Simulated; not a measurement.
`NC(F)=C=O` + H₂ → `NC=C=O` + H–F at 700 K and 1 bar (hydrogenolysis of a C–F bond).

Gas-phase electronic energies from the program, PBE0-D4/def2-TZVP geometries. CBS: MP2 limit from def2 TZ/QZ plus the TZ coupled-cluster correction, frozen cores. This one scheme is used for every species. One conformer a species, not always the lowest.

```json
{"species": "`NC(F)=C=O`", "CCSD(T)/CBS energy (Eh)": "-306.89773", "H − E (kJ/mol)": "168.6", "S (J/(mol·K))": "381.0"}
{"species": "H₂", "CCSD(T)/CBS energy (Eh)": "-1.17544", "H − E (kJ/mol)": "46.8", "S (J/(mol·K))": "155.3"}
{"species": "`NC=C=O`", "CCSD(T)/CBS energy (Eh)": "-207.72389", "H − E (kJ/mol)": "182.5", "S (J/(mol·K))": "357.4"}
{"species": "H–F", "CCSD(T)/CBS energy (Eh)": "-100.39570", "H − E (kJ/mol)": "45.2", "S (J/(mol·K))": "198.5"}
```

H − E and S are ideal-gas, rigid-rotor, harmonic terms from PBE0-D4/def2-TZVP, for one conformer and one mirror image of each species. For small species the MP2-based limit differs from directly extrapolated CCSD(T) by up to some mEh (0.8 for H₂); such offsets cancel only in part. 1 Eh = 2625.50 kJ/mol, R = 8.31446 J/(mol·K).

**Question.** By hand: ΔE, ΔH, ΔS and ΔG.

**Answer.** ΔE = (-207.72389) + (-100.39570) − (-306.89773) − (-1.17544) = -0.04642 Eh = -121.9 kJ/mol. Δ(H − E) = 182.5 + 45.2 − 168.6 − 46.8 = 12.3, so ΔH = -109.6 kJ/mol. ΔS = 357.4 + 198.5 − 381.0 − 155.3 = 19.6 J/(mol·K). ΔG = -109.6 − 700 × (19.6)/1000 = -123.3 kJ/mol.

**Question.** By hand: the equilibrium constant, and the temperature at which ΔG would vanish if ΔH and ΔS stayed fixed.

**Answer.** log₁₀ K = −ΔG/(RT ln 10) = 9.2. ΔH and −TΔS have one sign here, so there is no such temperature.

ΔH outweighs TΔS. A doubt of 5 kJ/mol in ΔE shifts log₁₀ K by 0.4 here. Other conformers and mirror images would add mixing entropy, several J/(mol·K) or more a flexible species. These are equilibria of isolated gas molecules and say nothing of rates. Largest T1 diagnostic: 0.016 (customary marks: 0.02 for closed shells, 0.045 for open ones).

Wall times of runs on species here (2 to 7 atoms): PBE0-D4/def2-TZVP relaxation (4 runs), 0.15 to 28 s each; PBE0-D4/def2-TZVP vibrational analysis (4 runs), 0.15 to 87 s each. They ran on 2 threads of Arm Neoverse V1 or Arm Neoverse V2 (where recorded). Some hosts were shared, and the program was a development build.
